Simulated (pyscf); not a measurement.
**Hydrogen abstraction: O=CH–OH + O [triplet] → •O–CH=O + OH•**

Gas phase, triplet surface, charge 0. Bonds broken: O1–H4. Bonds formed: H4–O6. Optimised with ωB97X-D3(BJ)/def2-SVP in PySCF.

Transition state (Å):

```xyz
6

O      0.6131    -0.8329    -0.5007
C      1.5213    -0.4407     0.2649
O      1.4538     0.6007     0.9754
H     -0.1924     0.1390    -0.2324
H      2.4617    -1.0258     0.3470
O     -0.4804     1.1215     0.3175
```

One imaginary mode, 1293i cm⁻¹; descent along it reached the two sides named, in the forms told below.

| bond | change | reactant side (Å) | saddle | product side |
|---|---|---|---|---|
| O1–H4 | breaks | 0.981 | 1.291 | 1.727 |
| H4–O6 | forms | 1.944 | 1.162 | 1.007 |

Electronic energies relative to the separated reactants (kcal/mol):

```tsv
level	barrier	reaction energy	reverse barrier
ωB97X-D3(BJ)/def2-TZVP	8.6	+12.6	-4.0
PBE/def2-TZVP	-9.5	+0.5	-10.1
r²SCAN/def2-TZVP	-4.9	+4.4	-9.4
B3LYP-D3(BJ)/def2-TZVP	2.0	+8.8	-6.8
PBE0-D3(BJ)/def2-TZVP	3.3	+10.7	-7.5
M06-2X/def2-TZVP	10.8	+16.4	-5.6
ωB97M-D3(BJ)/def2-TZVP	9.7	+13.9	-4.2
```

With ωB97M-D3(BJ)/def2-TZVP energies and thermal terms (ideal gas, 1 atm, RRHO with modes under 100 cm⁻¹ raised to 100, one conformer, R ln 2 for chiral ones without a mode under 150 cm⁻¹), in kcal/mol:

| T (K) | ΔH‡ | ΔG‡ | ΔH | ΔG |
|---|---|---|---|---|
| 298 | 6.2 | 14.6 | +9.8 | +7.6 |
| 600 | 5.9 | 23.2 | +10.2 | +5.1 |
| 900 | 5.9 | 31.9 | +10.1 | +2.6 |
| 1200 | 5.9 | 40.6 | +9.9 | +0.2 |

On the product side the descent ends in a complex, 6.9 kcal/mol under the separated species and 2.9 kcal/mol under the saddle at ωB97X-D3(BJ)/def2-TZVP. At PBE, r²SCAN this geometry lies under the reactants; that is no barrier but a single point on another level's saddle; such a level's own saddle wasn't sought. At ωB97X-D3(BJ)/def2-TZVP, B3LYP-D3(BJ), PBE0-D3(BJ), M06-2X, ωB97M-D3(BJ) the saddle lies under the separated products, which points to a path from their complex (located at ωB97X-D3(BJ) alone), and parting the products costs more than the saddle. At PBE, r²SCAN this geometry lies under the separated products too: in single points on another level's saddle no reverse barrier is left as counted from them, and the forward threshold there is about the reaction energy. This saddle turned up in a search for another step; its sides and bond changes are read from the two ends of the descent. •O–CH=O + OH• also meet on a surface of lower spin, which isn't treated here. •O–CH=O lies 15.1 kcal/mol over its isomer O=C•–OH (electronic energy, ωB97M-D3(BJ)/def2-TZVP). One saddle was located; it need not be the lowest between these sides. The angle at the transferred H is 153°. Left out: orbital degeneracy and the spin-orbit lowering of OH, O.
